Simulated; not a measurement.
```yaml
crystal:
  periodic: [false, false, false]
  atoms:
    - {symbol: C, position_ang: [-0.283192, 1.240348, -0.151814]}
    - {symbol: C, position_ang: [0.477658, -0.050168, -0.401251]}
    - {symbol: C, position_ang: [0.013990, -1.189336, 0.469613]}
    - {symbol: F, position_ang: [-1.313373, -1.491838, 0.203208]}
    - {symbol: H, position_ang: [-1.350594, 1.103127, -0.333383]}
    - {symbol: H, position_ang: [0.069831, 2.039593, -0.806352]}
    - {symbol: H, position_ang: [-0.160449, 1.576122, 0.881757]}
    - {symbol: H, position_ang: [0.384433, -0.351625, -1.449523]}
    - {symbol: H, position_ang: [1.547458, 0.093604, -0.211583]}
    - {symbol: H, position_ang: [0.081105, -0.930614, 1.532198]}
    - {symbol: H, position_ang: [0.598631, -2.096114, 0.287631]}
basis:
  gaussian: {orbitals: ANO-RCC-VTZP, final_grid: {core_spheres: 1, valence_spheres: 1, degree: 5}}
hamiltonian: {xc: {name: PBE}}
output: {forces: true}
```

```sh
$ dft run in.yaml --threads 4 --pin off --events-out ev --progress --plain --max-ram 10444MiB
```

Shortened log:

```
Functional definition: PBE
1267 factors; their error is unknown
mean field evaluation 1: about -5929.5463 eV, gradient 7.1e1 eV
mean field evaluation 2: about -5909.4143 eV, gradient 1.1e2 eV
mean field evaluation 4: about -5941.3136 eV, gradient 5.4e0 eV
mean field evaluation 8: about -5906.1746 eV, gradient 9.7e1 eV
mean field evaluation 16: about -5917.5939 eV, gradient 6.0e-2 eV
a density is far from that of the atoms, so the factors are made again for it
1329 factors; integrals over basis functions are off by at most 9.0e-4 eV
mean field evaluation 32: about -5917.5930 eV, gradient 9.9e-3 eV
mean field -5917.59299989 eV, -217.4675316572 hartree, gradient 1.6e-5 eV, S^2 0.000000; 0 other end points of the search recorded, 0 dependent functions left out
reference -5917.59300941 eV, -217.4675320072 hartree; 17, 17 occupied and 201, 201 virtual orbitals, 1329 factors
Total energy: -5917.59300941 eV, -217.4675320072 hartree
Relativity: scalar
Atom 0 at    -0.283192     1.240348    -0.151814 Å, force     2.249405    -5.670212    -0.879956 eV/Å
Atom 1 at     0.477658    -0.050168    -0.401251 Å, force    -4.497546    -0.520493     4.345962 eV/Å
Atom 2 at     0.013990    -1.189336     0.469613 Å, force     8.194687     8.331815    -5.188818 eV/Å
Atom 3 at    -1.313373    -1.491838     0.203208 Å, force    -0.034653    -0.114308     1.610535 eV/Å
Atom 4 at    -1.350594     1.103127    -0.333383 Å, force     5.906238     0.634793    -0.540183 eV/Å
Atom 5 at     0.069831     2.039593    -0.806352 Å, force    -1.252318    -4.485337     3.376919 eV/Å
Atom 6 at    -0.160449     1.576122     0.881757 Å, force    -0.434892    -3.235168    -4.726889 eV/Å
Atom 7 at     0.384433    -0.351625    -1.449523 Å, force     0.118967     2.090739     5.863020 eV/Å
Atom 8 at     1.547458     0.093604    -0.211583 Å, force    -6.307719    -0.642330    -0.425542 eV/Å
Atom 9 at     0.081105    -0.930614     1.532198 Å, force    -0.262103    -1.891354    -4.373974 eV/Å
Atom 10 at     0.598631    -2.096114     0.287631 Å, force    -3.680065     5.501856     0.938928 eV/Å
Dipole moment:     0.309678     0.021226    -0.055756 e Å
```

In this input the integration grid is far too coarse. The calculation finished and met its thresholds. The result belongs to that input, not to the molecule as meant.
